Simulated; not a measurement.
# Rhombohedral A7 Sb: band gap by level of theory

No measured gap is used here.

```json
[
 {"level (code)": "LDA", "value (eV)": "0.00", "cell (Å³/atom)": "30.20"},
 {"level (code)": "BLYP", "value (eV)": "0.00", "cell (Å³/atom)": "30.20"},
 {"level (code)": "PBE", "value (eV)": "0.00", "cell (Å³/atom)": "30.20"},
 {"level (code)": "revPBE", "value (eV)": "0.00", "cell (Å³/atom)": "32.92"},
 {"level (code)": "rVV10", "value (eV)": "0.00", "cell (Å³/atom)": "33.05"},
 {"level (code)": "r²SCAN", "value (eV)": "0.00", "cell (Å³/atom)": "30.20"},
 {"level (code)": "r²SCAN+rVV10", "value (eV)": "0.00", "cell (Å³/atom)": "30.65"},
 {"level (code)": "HSE06", "value (eV)": "0.00", "cell (Å³/atom)": "30.20"},
 {"level (code)": "PBE0-D3(BJ)", "value (eV)": "0.00", "cell (Å³/atom)": "29.14"},
 {"level (code)": "r²SCAN0", "value (eV)": "0.00", "cell (Å³/atom)": "31.68"},
 {"level (code)": "r²SCANh", "value (eV)": "0.00", "cell (Å³/atom)": "31.67"},
 {"level (code)": "Hartree–Fock", "value (eV)": "?", "cell (Å³/atom)": "60.66"}
]
```

Problem. Complete the blanks.

Solution. 
- Hartree–Fock, value (eV): 6.63

Computed values are for a static lattice. Spin–orbit coupling is included only where a level's name says +SOC; with heavier elements it mostly lowers gaps and can invert bands. A gap of zero means that the bands touch or overlap; how far they overlap is not shown.  revPBE, rVV10: the relaxed cell lies over 5 % above the measured volume, where the minimum can be shallow. Hartree–Fock: the relaxed cell has about twice the measured volume because the layers have come apart, so its gap is that of nearly separate layers, not of bulk antimony. revPBE, r²SCAN0, r²SCANh, Hartree–Fock: the cell comes from a level without a dispersion term, which matters for the spacing of layers, chains or molecules. HSE06: the run warned that the count of filled bands differs between k points. Values are at the level's own relaxed cell; LDA at the measured cell (atoms relaxed with PBEsol); BLYP at the measured cell (atoms relaxed with PBEsol); PBE at the measured cell (atoms relaxed with PBEsol); r²SCAN at the measured cell (atoms relaxed with PBEsol); HSE06 at the measured cell (atoms relaxed with PBEsol). Cutoffs and k meshes differ between the levels. The program's density-functional and Hartree–Fock values are scalar-relativistic unless marked +SOC, with PAW data made under PBE.
